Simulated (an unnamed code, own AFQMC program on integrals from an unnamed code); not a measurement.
# Breaking Sn2–C1 in CH9N3Sn, singlet

```yaml
atoms:
  - { symbol: C, position_ang: [-1.5628, 1.2293, -0.0241] }
  - { symbol: Sn, position_ang: [0.1444, -0.0699, 0.0317] }
  - { symbol: N, position_ang: [1.7098, 0.3726, 1.2554] }
  - { symbol: N, position_ang: [-0.4786, -1.8679, 0.7840] }
  - { symbol: N, position_ang: [1.0281, -0.0128, -1.8116] }
  - { symbol: H, position_ang: [-2.0671, 1.1554, -0.9986] }
  - { symbol: H, position_ang: [-2.2683, 0.9478, 0.7703] }
  - { symbol: H, position_ang: [-1.2434, 2.2698, 0.1289] }
  - { symbol: H, position_ang: [1.4622, 0.3553, 2.2426] }
  - { symbol: H, position_ang: [2.1354, 1.2755, 1.0560] }
  - { symbol: H, position_ang: [0.2320, -2.5956, 0.7292] }
  - { symbol: H, position_ang: [-1.3215, -2.2309, 0.3430] }
  - { symbol: H, position_ang: [0.3946, -0.2130, -2.5830] }
  - { symbol: H, position_ang: [1.8223, -0.6448, -1.8949] }
```

Products: SnN$_{3}$H$_{6}$ (doublet; NH2–Sn(–NH2)–NH2) and CH$_{3}$ (doublet), each relaxed with PBE0/def2-SVP like the molecule; electronic energies without zero-point terms. Determinants: RHF, UHF and UHF in that order.

Basis def2-SVP with its core potentials. Only valence electrons are correlated. AFQMC by an in-house program on the Cholesky factors that the unnamed code writes for its CCSD(T) run. ph-AFQMC/CISD is guided by a CISD state made of CCSD amplitudes; releasing the constraint for a short imaginary time cuts its bias at the price of noise, slowly where states lie close. ± is one standard error of the sampling. No spin–orbit coupling. The errors of all members are added in quadrature.

No full CI on the walks' own integrals is used here. The released AFQMC energy serves as the reference, which it does only where one determinant dominates, the energy is flat over the last release times and near the phaseless one (40 meV or 2 meV an electron, half that with transition metals). On small molecules, where full CI could be run and the noise was under 10 meV, such values lay within 10 meV of it in 19 cases of 20, a flattering rate, since the rule was set on those same cases; what remains of the bias isn't in the error bar. Each member takes its own surest rung, up to full CI.

Errors are counted within def2-SVP, not against nature.

Cautions: inner d shell frozen; no spin-orbit coupling; CH₉N₃Sn (singlet): the released value is read at 0.63 1/Eh with a noise of 19 meV, more than in the cases checked, later times being too noisy (meV from the phaseless value at times in 1/Eh: -2 ± 15 at 0.21, -1 ± 19 at 0.42, 10 ± 19 at 0.63, -20 ± 23 at 0.90); SnN₃H₆ (doublet): the released value is read at 0.90 1/Eh with a noise of 15 meV, more than in the cases checked (meV from the phaseless value at times in 1/Eh: -2 ± 10 at 0.21, -12 ± 8 at 0.42, -33 ± 11 at 0.63, -9 ± 15 at 0.90); CH3 (doublet): full CI with its own frozen core.

```
level  bond energy (eV)
 CCSD             2.834
   HF             2.112
```

Problem. From these cheaper values, estimate the bond energy at the reference level in def2-SVP.

Solution. 2.831 ± 0.024 eV (AFQMC with the constraint released in def2-SVP).

```csv
level,bond energy (eV),error against released AFQMC (eV)
MP2,3.033,0.202 ± 0.024
CCSD(T),2.859,0.029 ± 0.024
ph-AFQMC/CISD,2.850 ± 0.015,0.019 ± 0.028
```

Correlation beyond CCSD(T) changes it by less than twice the noise. The perturbative (T) step is worth +0.025 eV.

Released energies are given only where the last usable release times agree within the noise; a slower fall can still hide under it.

Timing: runs on AMD EPYC 7R13 (Zen 3). For example: PBE/def2-SVP in the unnamed code (2 runs), 4 to 4.9 s each on one thread; PBE0/def2-SVP in the unnamed code (2 runs), 4.9 to 7.5 s each on one thread; CCSD(T)/def2-SVP in the unnamed code (2 runs), 9 to 17 s each on one NVIDIA H100 GPU, with one thread. The hosts and some GPUs were shared, so the times are rough. The unnamed code was a development build.
